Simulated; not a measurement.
We consider antifluorite Na2Se, described by r²SCAN (plane waves, PAW).

Input:

Input:
```yaml
crystal:
  lattice:
    - [0.0, 3.4138034792, 3.4138034792]
    - [3.4138034792, 0.0, 3.4138034792]
    - [3.4138034792, 3.4138034792, 0.0]
  atoms:
    - { symbol: Na, position: [0.25, 0.25, 0.25] }
    - { symbol: Na, position: [0.75, 0.75, 0.75] }
    - { symbol: Se, position: [0.0, 0.0, 0.0] }
basis:
  ecutwfc: 560
  ecutrho_ratio: 4
  xc_grid: 3
kpoints:
  mp_grid: { grid: [8, 8, 8] }
hamiltonian:
  xc: r2scan
  dispersion: none
  pseudopotentials: { kind: paw }
scf:
  occupations: { method: fermi_dirac, width: 0.01 }
  convergence: { dr2_threshold: 0.0000000003 }
output:
  forces: true
  stress: true
  eigenvalues: true
```

Q: How many irreducible k-points, plane waves at Γ does the program set up, and what pressure does the run end with?

A: 29 irreducible k-points, 2421 plane waves at Γ; P = -0.50 GPa, so the cell is stretched on average and its volume would shrink at this level.

Output (set-up and result lines):

```
Crystal: 3 atoms, lattice volume = 79.569 Å³
Basis set: ecut = 560 eV, 2421 PW (Γ), exchange–correlation on 120×120×120 points (27 copies of the dense FFT grid, shifted against one another)
Bands: 21, of which v1, the nominal top of the filled ones, is band 17 counted from 1 (16 counted from 0)
Symmetry: 48 space group operations
Space group: Fm-3m (ITA 225), of the structure as read, at distance tolerance 4.3e-5 Å
k-points: 29 of 512
Functional: x = r2scan, c = r2scan; τ floored in thin density (d = 2e-4 eV/Å³)
SCF iter   1: F=—  HF=-8459.142264 eV  |F-HF|=—  |Δ(HF+E_count)|=         —  Δρ=6.62e-3  dr2=1.92e-2  dr2_τ=4.72e-3
SCF iter   2: F=—  HF=-8459.150325 eV  |F-HF|=—  |Δ(HF+E_count)|=   8.06e-3  Δρ=1.55e-3  dr2=1.00e-3  dr2_τ=4.48e-4
  ...
SCF iter   6: F=—  HF=-8459.150858 eV  |F-HF|=—  |Δ(HF+E_count)|=   2.66e-7  Δρ=4.66e-6  dr2=5.76e-9  dr2_τ=2.82e-9
SCF iter   7: F=-8459.150858 eV  HF=-8459.150858 eV  |F-HF|=1.27e-11  |Δ(HF+E_count)|=   1.55e-8  Δρ=2.05e-7  dr2=1.22e-11  dr2_τ=6.91e-13
SCF 1 converged in 7 iterations: F = -8459.150858 eV  dr2 = 1.22e-11
SCF converged after 7 iterations
Free energy (F): -8459.150858 eV
Internal energy: -8459.150858 eV  (E = F + TS)
E sigma→0 (E₀):  -8459.150858 eV
Fermi energy:    3.640090 eV
--- Forces (eV/Å), atoms counted from 1 ---
  atom   1  Na    -0.00000000    -0.00000000     0.00000000
  atom   2  Na    -0.00000000    -0.00000000    -0.00000000
  atom   3  Se    -0.00000000    -0.00000000    -0.00000000
--- Stress (GPa, compression-positive) ---
       -0.496880       0.000000      -0.000000
       -0.000000      -0.496880      -0.000000
       -0.000000      -0.000000      -0.496880
  P = ⅓ Tr σ = -0.4969 GPa (-4.969 kbar)
```

The cell is one volume of an energy–volume scan, off the minimum.

The PAW data were made under PBE.

Computing time: roughly 6 core-seconds.
